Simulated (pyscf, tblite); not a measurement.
`[NH2][InH2]` -> `[NH2][In]` [singlet] + `[H][H]`: energy along the mass-weighted descent from the GFN2-xTB saddle (tblite), relative to the relaxed reactant side.

```
s (amu^1/2 bohr) | E (kcal/mol)
    -8.78 | ########## 0.5
    -8.56 | ########### 0.7
    -8.31 | ########### 1.0
    -8.01 | ########### 1.4
    -7.64 | ########### 2.0
    -7.20 | ############ 3.2
    -5.76 | ############ 4.6
    -4.32 | ############# 6.7
    -2.88 | ############### 10.3
    -1.44 | #################### 21.9
    0.000 | ############################## 45.3
     1.44 | ################### 19.1
     2.88 | ##### -12.6
     4.32 | ## -19.3
     5.76 | # -20.7
     6.16 | # -21.8
     6.48 | # -22.3
     6.78 |  -22.8
     7.03 |  -23.1
     7.26 |  -23.3
     7.48 |  -23.5
```

### Question
The GFN2-xTB barrier from the reactant side is 1.96 eV. What does ωB97X-D3(BJ) (PySCF) give from its own reactant-side minimum, in def2-SVP and in def2-TZVP?

### Answer
2.91 eV in the double-zeta basis after reoptimising the saddle, and 2.89 eV in the triple-zeta single point, so the tight-binding barrier lies 0.92 eV under the latter. The imaginary mode goes from 1876i to 1513i cm⁻¹.
